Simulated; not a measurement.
Two isomers of C4H7N: A = `CC1=C(N)C1`, B = `CC(C)C#N`.

Computed with an electronic-structure code on PBE0-D4/def2-TZVP structures; ΔE is electronic, products minus reactants. CBS: MP2 limit from def2 TZ/QZ plus the TZ coupled-cluster correction, frozen cores. Functionals use def2-TZVPP. B3LYP here is the variant with VWN-RPA as its local correlation; programs differ in this. One conformer a species, not always the lowest.

(1) Which is lower in electronic energy at CCSD(T)/CBS, and by how much? (Best estimate.)

(2) Give E(B) − E(A) in kcal/mol with CCSD(T)/def2-SVP, r2SCAN-D4, CCSD(T)/def2-TZVPP, LDA (SPW92), MP2/def2-TZVPP, ωB97M-V, B3LYP. (Estimate.)

(3) Does the order hold for the free energy at 298.15 K (harmonic terms from PBE0-D4)? (An estimate is asked.)

Largest T1 diagnostic: 0.011.

## Answers

(1) Computed: B, by 51.0 kcal/mol.

(2) The program gave: CCSD(T)/def2-SVP -53.6, r2SCAN-D4 -44.5, CCSD(T)/def2-TZVPP -53.2, LDA (SPW92) -33.1, MP2/def2-TZVPP -52.2, ωB97M-V -48.2, B3LYP -47.0. None reverses the order clearly.

(3) The program gave: Yes: G(B) − G(A) = -50.8 kcal/mol, for one conformer each.

At CCSD(T), def2-SVP lies −2.6 kcal/mol from the extrapolated value and def2-TZVPP −2.1 kcal/mol. From PBE to PBE0 (25 % exact exchange), in def2-TZVPP and without D4, E(B) − E(A) moves by −0.9 kcal/mol.

Wall-clock times of runs on species here (12 atoms): PBE0-D4/def2-TZVPP single point (2 runs), 1.8 to 2.6 s each; PBE0-D4/def2-TZVP vibrational analysis (2 runs), 1.7 to 2.4 min each. They ran on 4 threads of Arm Neoverse V1 or Intel Xeon Platinum 8488C. The hosts were shared with other jobs. The program was a development build.
